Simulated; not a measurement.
Input file for the program: FCI/6-31G on NH3 (SMILES N), a point of a bond scan (R = 1.520 Å).

Input:
```yaml
crystal:
  periodic: [false, false, false]
  atoms:
    - {symbol: N, position_ang: [0.00036149, -0.00090697, 0.11164536]}
    - {symbol: H, position_ang: [-0.87853556, -1.10561473, -0.45275270]}
    - {symbol: H, position_ang: [-0.34890627, 0.87822083, -0.25226163]}
    - {symbol: H, position_ang: [0.93194570, -0.13449320, -0.26463585]}
basis:
  gaussian:
    orbitals: 6-31G
magnetization: {spin_polarized: false}
correlation: {method: fci, electrons: outside_noble_gas}
```

Output:

```
WARN dft: RAYON_NUM_THREADS=2 ignored (pool sized by the plan → 2); use --threads N
Functional definition: HF
integrals: 0.00 GiB planned
346 factors; integrals over basis functions are off by at most 2.1e-8 eV
mean field: 0.04 GiB planned
mean field evaluation 1: about -1523.9163 eV, gradient 2.6e1 eV
mean field evaluation 2: about -1523.9145 eV, gradient 2.6e1 eV
mean field evaluation 4: about -1525.6151 eV, gradient 1.6e0 eV
mean field evaluation 8: about -1525.6335 eV, gradient 9.9e-5 eV
mean field -1525.63345441 eV, -56.0659953382 hartree, gradient 3.3e-6 eV, S^2 0.000000; 0 other end points of the search recorded, 0 dependent functions left out; unrestricted orbitals would lower it
mean field evaluation 16: about -1525.6691 eV, gradient 1.8e-1 eV
1 core orbitals not correlated
reference -1525.63345441 eV, -56.0659953382 hartree; 4, 4 occupied and 10, 10 virtual orbitals, 346 factors
configuration interaction: 0.21 GiB planned
state -1529.79873876 eV, -56.2190667148 hartree
Total energy: -1529.79873876 eV, -56.2190667148 hartree
```

The run converged.

Cost: very roughly 0.8 core-seconds.
